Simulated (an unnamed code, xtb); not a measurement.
Stretching the C1–C2 bond in C2H6 (SMILES CC) (multiplicity 1 held, fragments rigid). Energies count from the point at 1.526 Å.
Geometry at that point (charge 0, multiplicity 1):
```xyz
8

C     -0.759     0.081    -0.013
C      0.759    -0.081     0.013
H     -1.219    -0.601    -0.731
H     -1.044     1.097    -0.294
H     -1.197    -0.125     0.965
H      1.044    -1.097     0.294
H      1.219     0.601     0.731
H      1.197     0.125    -0.965
```

Restricted levels (R-, RO-) in cc, def2 and unpolarised 6-31G sets keep to the state of the molecule at rest. U- levels take the lowest unrestricted solution at each point, which mixes spins at long bonds. Active spaces are followed from a long bond inwards. Levels need not reach the same state.

Correlated levels freeze the cores.

Codes used: unnamed code (Gaussian orbitals); xtb for the GFN methods. Each number belongs to the level named beside it. The GFN methods have no spin term and hold the electronic entropy of 300 K.

Energies in kcal/mol.

```
R (Å)  GFN2-xTB  U-HF/cc-pVDZ  R-CCSDT/cc-pVDZ  CASSCF(2,2)/cc-pVDZ  FIC-MRCISD+Q on CASSCF(2,2)/cc-pVDZ
-----  --------  ------------  ---------------  -------------------  -----------------------------------
1.221      54.3          58.5             60.5                 62.7                                 60.6
1.374       9.4          10.8             11.9                 13.1                                 12.0
1.526       0.0           0.0              0.0                  0.0                                  0.0
1.679       7.6           6.7              5.4                  4.1                                  5.4
1.831      23.3          21.2             18.2                 15.6                                 18.2
2.060      51.3          47.5             41.1                 36.3                                 41.0
2.289      78.2          67.9             62.3                 55.4                                 62.1
2.671     112.0          79.7             88.2                 78.0                                 87.5
3.052     131.7          82.8            102.2                 89.6                                100.9
3.510     142.5          83.8            108.8                 94.8                                107.1
4.121     146.0          84.0            111.0                 96.5                                109.3
4.884     146.3          84.1            111.3                 96.8                                109.7
```

Doubts at one or more of the structures used: a spin-contaminated determinant (U-HF/cc-pVDZ); a restricted determinant that unrestricted orbitals would lower (R-CCSDT/cc-pVDZ); other coupled-cluster roots lie near (R-CCSDT/cc-pVDZ).

The unnamed code is a quantum-chemistry and plane-wave program.
